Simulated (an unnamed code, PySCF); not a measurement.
Pulling on the P1–H2 bond in PH3 (SMILES P) (multiplicity 1 held, fragments rigid). Energies count from the point at 1.419 Å.
Geometry at that point (charge 0, multiplicity 1):
| atom | x (Å) | y (Å) | z (Å) |
|---|---|---|---|
| P | -0.0010 | 0.0001 | 0.1282 |
| H | -0.4809 | 1.0879 | -0.6459 |
| H | 1.1907 | -0.1237 | -0.6315 |
| H | -0.6944 | -0.9657 | -0.6460 |

Unrestricted levels (U-) break spin symmetry where that is lower. Active spaces are followed from a long bond inwards. Curves can end on different states.

Frozen-core correlation. Rows in 6-31G* carry no dispersion term and start afresh at each structure (6-31G* with six Cartesian d functions). MP2/6-31G* freezes PySCF's default core.

The values were computed with the unnamed code with Gaussian orbitals; PySCF for 6-31G* rows. Each number belongs to the level named beside it.

Energies in kcal/mol.

| R (Å) | U-r2SCAN/cc-pV(T+d)Z | R-MP2/6-31G* | U-SCS-MP2/cc-pV(T+d)Z | FIC-MRCISD on CASSCF(2,2)/cc-pV(T+d)Z | FIC-MRCISD+Q on CASSCF(2,2)/cc-pV(T+d)Z |
|---|---|---|---|---|---|
| 1.135 | 31.7 | 33.7 | 30.9 | 31.3 | 31.3 |
| 1.277 | 6.1 | 6.4 | 5.6 | 5.9 | 5.9 |
| 1.419 | 0.0 | 0.0 | 0.0 | 0.0 | 0.0 |
| 1.561 | 3.9 | 4.4 | 4.5 | 4.0 | 4.0 |
| 1.703 | 12.6 | 13.8 | 14.0 | 12.7 | 12.8 |
| 1.915 | 29.1 | 31.2 | 31.6 | 28.7 | 28.9 |
| 2.128 | 46.0 | 48.5 | 59.0 | 44.2 | 44.5 |
| 2.483 | 66.9 | 73.5 | 77.4 | 64.1 | 64.6 |
| 2.838 | 76.5 | 92.1 | 83.2 | 75.7 | 76.3 |
| 3.263 | 81.5 | 105.8 | 85.3 | 81.8 | 82.5 |
| 3.831 | 83.8 | 111.2 | 86.0 | 84.2 | 85.0 |
| 4.540 | 84.4 | 102.3 | 86.2 | 84.8 | 85.6 |

Doubts at one or more of the structures used: a spin-contaminated determinant (U-r2SCAN/cc-pV(T+d)Z, U-SCS-MP2/cc-pV(T+d)Z); a restricted determinant that unrestricted orbitals would lower (R-MP2/6-31G*).
